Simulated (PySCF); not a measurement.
Maleimide, C4H3NO2.
Cartesian coordinates in Å at the PBE0-D3(BJ)/def2-SVP level; atoms count from 1:
```
atom  x, y, z in Å
O1     2.3352    0.5143    0.0532
C2     1.1597    0.2645    0.0400
C3     0.0036    1.2208    0.0742
C4    -1.1350    0.5210    0.0432
C5    -0.8029   -0.9412   -0.0129
O6    -1.5575   -1.8759   -0.0516
N7     0.5850   -0.9991   -0.0111
H8     0.1507    2.2993    0.1170
H9    -2.1651    0.8756    0.0543
H10    1.1158   -1.8607   -0.0432
```

Level: PBE0/pcSseg-1 and B3LYP/def2-SVPD in PySCF, non-relativistic, on one gas-phase PBE0-D3(BJ)/def2-SVP geometry that isn't relaxed in the solvent. The solvent is an IEF-PCM continuum (Bondi radii, 1.10 Å for H, scaled by 1.2). Specific hydrogen bonds and non-electrostatic terms are outside this model.

Gas phase at PBE0/pcSseg-1: HOMO -8.14 eV, LUMO -2.89 eV, dipole 1.56 D.

Task: What does the continuum do to the energy, the frontier levels and the dipole at PBE0/pcSseg-1 in chloroform and dimethylsulfoxide?

Result: 
```json
{"solvent": "chloroform", "ε": "4.711", "E(solvent) − E(gas) (kcal/mol)": "-6.46", "polarisation term (kcal/mol)": "-7.10", "distortion of the solute (kcal/mol)": "0.64", "HOMO (eV)": "-8.12", "LUMO (eV)": "-2.73", "dipole (D)": "1.83"}
{"solvent": "dimethylsulfoxide", "ε": "46.83", "E(solvent) − E(gas) (kcal/mol)": "-8.79", "polarisation term (kcal/mol)": "-9.97", "distortion of the solute (kcal/mol)": "1.18", "HOMO (eV)": "-8.12", "LUMO (eV)": "-2.69", "dipole (D)": "1.92"}
```

The first energy column is the sum of the next two and covers electrostatics alone. From chloroform to dimethylsulfoxide the lowering changes by a factor 1.36, Onsager's factor (ε − 1)/(2ε + 1) by 1.36 and ε itself by 9.9.

Task: Which radius a makes the point-dipole formula ΔE = −[(ε − 1)/(2ε + 1)]·μ²/a³ give the value in dimethylsulfoxide, with the gas-phase dipole?

Result: μ = 0.613 au and |ΔE| = 0.01400 Eh give a = 1.24 Å; the farthest nucleus lies 2.42 Å from the centroid of the nuclei, so such a sphere wouldn't even hold the nuclei. The formula assumes a rigid point dipole at the centre of a sphere.

Task: Give the dipole vector in the frame of the coordinates (D, pointing from negative to positive charge), gas and dimethylsulfoxide.

Result: Gas (-0.82, 1.33, 0.05), solvent (-1.01, 1.64, 0.06). Its length changes by +23 % and its direction by less than 1°.

Task: Which Hirshfeld charges (PBE0/pcSseg-1) respond most in chloroform (means over atoms taken as equivalent)?

Result: 
```json
{"atoms": "O1/O6", "environment": "amide oxygen", "gas (e)": "-0.250", "solvent (e)": "-0.276", "change": "-0.026"}
{"atoms": "H10", "environment": "amide N–H hydrogen", "gas (e)": "+0.159", "solvent (e)": "+0.170", "change": "+0.011"}
{"atoms": "H8/H9", "environment": "vinylic hydrogen", "gas (e)": "+0.075", "solvent (e)": "+0.083", "change": "+0.008"}
{"atoms": "N7", "environment": "amide nitrogen", "gas (e)": "-0.104", "solvent (e)": "-0.097", "change": "+0.007"}
{"atoms": "C2/C5", "environment": "amide carbonyl carbon", "gas (e)": "+0.180", "solvent (e)": "+0.185", "change": "+0.005"}
{"atoms": "C3/C4", "environment": "alkene CH carbon", "gas (e)": "-0.033", "solvent (e)": "-0.029", "change": "+0.004"}
```

Task: Which Mayer bond orders change most in chloroform?

Result: 
| bond | length (Å) | gas | solvent | change |
| --- | --- | --- | --- | --- |
| O1–C2 | 1.202 | 2.004 | 1.978 | -0.026 |
| C5–O6 | 1.202 | 2.004 | 1.978 | -0.026 |
| C5–N7 | 1.389 | 1.042 | 1.056 | +0.014 |
| N7–C2 | 1.389 | 1.042 | 1.056 | +0.014 |
| N7–H10 | 1.012 | 0.911 | 0.901 | -0.010 |
| C2–C3 | 1.501 | 0.967 | 0.971 | +0.004 |
| C4–C5 | 1.501 | 0.968 | 0.971 | +0.003 |
| C3–H8 | 1.089 | 0.974 | 0.971 | -0.003 |

Gas phase at B3LYP/def2-SVPD: HOMO -7.96 eV, LUMO -3.15 eV, dipole 1.66 D.

Task: What does the continuum do to the energy, the frontier levels and the dipole at B3LYP/def2-SVPD in chloroform and dimethylsulfoxide?

Result: 
| solvent | ε | E(solvent) − E(gas) (kcal/mol) | polarisation term (kcal/mol) | distortion of the solute (kcal/mol) | HOMO (eV) | LUMO (eV) | dipole (D) |
| --- | --- | --- | --- | --- | --- | --- | --- |
| chloroform | 4.711 | -6.91 | -7.71 | 0.80 | -7.94 | -2.98 | 1.96 |
| dimethylsulfoxide | 46.83 | -9.45 | -10.96 | 1.51 | -7.94 | -2.94 | 2.06 |

Task: How does the static polarisability (B3LYP/def2-SVPD, frozen core, with the continuum's full static response) change?

Result: 
```
           medium  isotropic (au)  principal values (au)  ⟨r²⟩ of the electrons (bohr²)
              gas            59.2       35.1, 57.0, 85.6                          635.8
       chloroform            73.7      41.9, 68.7, 110.6                          636.7
dimethylsulfoxide            80.5      45.9, 73.9, 121.8                          637.1
```

The isotropic value in dimethylsulfoxide is 1.36 times the gas-phase one; no cavity-field correction is applied. ⟨r²⟩ is taken about the centre of nuclear charge.

Time: 8.9 s of wall time. Hardware: an Arm Neoverse V2 with one thread, no GPU (shared host). This is the whole shielding run at PBE0/pcSseg-1 in dimethylsulfoxide, SCF included.
